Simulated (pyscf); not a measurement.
Thermochemistry of product channels of O=Os(=O)(=O)=O + H atom (H•) on the doublet surface, in eV, from ωB97M-D3(BJ)/def2-TZVP energies (ideal gas, 1 atm, RRHO with modes under 100 cm⁻¹ raised to 100, one conformer, R ln 2 for chiral ones without a mode under 150 cm⁻¹). Optimised with ωB97X-D3(BJ)/def2-SVP in PySCF.

```tsv
products	ΔE	ΔH(298 K)	ΔG(298 K)	ΔG(900 K)
O=Os(=O)=O [singlet] + hydroxyl (OH•)	-0.55	-0.42	-0.61	-0.96
[O=OsH(=O)=O]• + O atom (O) [triplet]	(withheld)	+2.14	+1.95	+1.59
```

Q: Complete the blanks.

A: 
- [O=OsH(=O)=O]• + O atom (O) [triplet], ΔE: +2.05

These are energies of the channels, which say nothing of barriers. The other spin state of O=Os(=O)=O [singlet] is not in these data. Left out: orbital degeneracy and the spin-orbit lowering of OH, O. Open-shell species with a d-block atom are single-reference here; other states, and whether the spin sits on metal or ligand, were not checked. Elements past Kr carry the def2 core potentials, without spin-orbit coupling.
